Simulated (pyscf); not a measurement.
7 gas-phase steps of one pattern: four-centre exchange on the singlet surface, H–H + O–Si broken and H–O + H–Si formed. Single points on ωB97X-D3(BJ)/def2-SVP structures (PySCF, gas phase). Electronic energies in kcal/mol, from the separated reactants; ΔE‡ and ΔE at ωB97M-D3(BJ)/def2-TZVP. Rows were drawn at random from the steps of this pattern with a verified saddle, stable references and no exit in the data more than 5 kcal/mol lower.

```
row                                                             step     ΔE   ΔE‡
---  ---------------------------------------------------------------  -----  ----
1            HO–SiH₂–SiH(SiH₃)–SiH₃ + H₂ → H₃Si–SiH(SiH₃)–SiH₃ + H₂O  +14.0  48.9
2                        HO–As(OH)–O–SiH₃ + H₂ → HO–As(OH)–OH + SiH₄  +17.4     ?
3                   H₃C–N(CH₃)–SiH₂–OH + H₂ -> H₃C–N(CH₃)–SiH₃ + H₂O  +21.8  51.5
4                       HO–SiH₂–O–SiH₂–F + H₂ -> F–SiH₂–O–SiH₃ + H₂O  +22.5  55.4
5    H₃C–CH₂–N(CH₂–CH₃)–SiH₂–OH + H₂ → H₃C–CH₂–N(SiH₃)–CH₂–CH₃ + H₂O  +22.8  52.7
6                             F–SiH₂–O–SiH₃ + H₂ -> F–SiH₃ + HO–SiH₃  +26.2  52.9
7                    H₃Si–O–SiH₂–O–SiH₃ + H₂ → H₃Si–O–SiH₃ + HO–SiH₃  +26.3  57.6
```

### Question
From a straight line through the complete rows, estimate the missing barrier and say how far the line can be trusted.

### Answer
Over the 6 complete rows the means are +22.3 (ΔE) and 53.2 (ΔE‡); least squares gives b = 0.53 and a = 41.4 kcal/mol, with residuals of 1.7 kcal/mol (root mean square; largest 2.4, row 6). For row 2: 41.4 + 0.53 × (+17.4) = 50.6 kcal/mol. The computed barrier is 52.3 kcal/mol, 1.7 over the line. The scatter is large against the spread of the barriers, so the line says little here. Each barrier is that of the saddle found. Elements up to Kr have no core potential and no relativistic terms here.
